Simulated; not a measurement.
Zinc-blende AlSb was calculated with r²SCAN+rVV10 (PAW).

Run with plane-wave cutoff 600 eV, 10×10×10 k mesh, scalar-relativistic PAW data made under PBE.

Computed at the level's own relaxed cell.

Hill averages of the elastic tensor: K = 57.3 GPa, G = 32.2 GPa. Volume 29.188 Å³/atom, mean atomic mass 74.371 u.

Work out the density, the sound velocities of a polycrystal and the elastic Debye temperature at this level.

ρ = 1.66054 × 74.371/29.188 = 4.231 g/cm³. v_l = √[(K + 4G/3)/ρ] = 4.867 km/s and v_t = √(G/ρ) = 2.759 km/s. The mean follows from 3/v_m³ = 1/v_l³ + 2/v_t³: v_m = 3.068 km/s. Θ_D = (ħ/k_B) v_m (6π²/V)^(1/3) = 76.38 K Å s/km × 3.068 × 1.2659 Å⁻¹ = 297 K, counting all atoms of the cell.
